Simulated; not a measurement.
1T (CdI2-type) ZrS₂, treated with PBE-D4 (plane waves, PAW).

Numerical settings: plane-wave cutoff 520 eV, 12×12×6 k mesh (along the axes of the cell as run), scalar-relativistic PAW data made under PBE.

Cell (relaxed at this level):

```
ZrS2
1.0
    3.64787     0.00000     0.00000
   -1.82394     3.15915     0.00000
    0.00000     0.00000     5.82120
Zr S
1 2
Cartesian
  0.00000   0.00000   0.00000
  0.00000   2.10610   1.45629
  1.82394   1.05305   4.36491
```

### Question
Estimate the elastic constant C12, elastic constant C33, Poisson ratio, Voigt–Reuss–Hill bulk modulus, elastic constant C11, elastic constant C13, elastic constant C44 and elastic constant C66 that the calculation returns.

### Answer

elastic constant C12: 26.3 GPa
elastic constant C33: 35.2 GPa
Poisson ratio: 0.216
Voigt–Reuss–Hill bulk modulus: 34.9 GPa
elastic constant C11: 134 GPa
elastic constant C13: 6.84 GPa
elastic constant C44: 9.44 GPa
elastic constant C66: 54.0 GPa

Note: the dispersion coefficients are held fixed in the derivatives.

Elastic constants are with the ions relaxed.

The computed numbers hold no vibrational or temperature effects.

The program is an electronic-structure code.
